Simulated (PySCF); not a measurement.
Input file for PySCF: R-MP2/6-31G* on C3H4 (SMILES C=C=C) with ghost functions, monomers drawn apart or pushed together.

```python
from pyscf import gto, scf, dft, mp
from pyscf.data.elements import chemcore

mol = gto.M(
    atom='''
    C     0.22028244   -1.24026804    4.95683217
    C     0.25488179    0.04040142    5.17929235
    C     0.28747268    1.32249622    5.38856565
    H     1.10341398   -1.77886331    4.63295036
    H    -0.69212226   -1.81044520    5.08738043
    H     0.52894807    1.72921078    6.36368004
    H     0.07312019    2.02470623    4.59110340
    ghost-Si   -0.18064048   -0.03076817    0.10956112
    ghost-H   -0.64126556   -1.42512559    0.28734278
    ghost-H   -1.04138539    0.88637235    0.88805706
    ghost-H   -0.26707869    0.32864671   -1.32622388
    ghost-H    1.22299109    0.09719007    0.55753173
    ''',
    basis='6-31g*',
    cart=True,
    charge=0, spin=0, verbose=3, max_memory=1800)
mf = scf.RHF(mol)
mf.conv_tol = 1e-8
mf.max_cycle = 100
mf.kernel()
if not mf.converged:
    mf = mf.newton().run(mf.mo_coeff, mf.mo_occ)
pt = mp.MP2(mf, frozen=chemcore(mol)).run()
```

Task: Predict the final total energy.

Result: -116.2341 hartree.
